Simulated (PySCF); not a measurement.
```xyz
12

C      1.9395     0.1537     0.1141
C      0.4816     0.1776     0.4207
C     -0.4816    -0.1776    -0.4207
C     -1.9395    -0.1537    -0.1141
H      2.1262    -0.1967    -0.9031
H      2.4795    -0.5023     0.8045
H      2.3831     1.1493     0.2178
H      0.2009     0.5155     1.4180
H     -0.2009    -0.5155    -1.4180
H     -2.1262     0.1967     0.9031
H     -2.3831    -1.1493    -0.2178
H     -2.4795     0.5023    -0.8045
```

Charge 0, multiplicity 1.

### Question
Give the Mulliken and meta-Löwdin atomic charges from M06-2X/def2-TZVP // PBE0-D3(BJ)/def2-TZVP (PySCF).

### Answer

```
atom  Mulliken (e)  meta-Löwdin (e)
----  ------------  ---------------
C1           -0.43            -0.33
C2           -0.11            -0.12
C3           -0.11            -0.12
C4           -0.43            -0.33
H5            0.13             0.11
H6            0.14             0.12
H7            0.14             0.12
H8            0.12             0.10
H9            0.12             0.10
H10           0.13             0.11
H11           0.14             0.12
H12           0.14             0.12
```
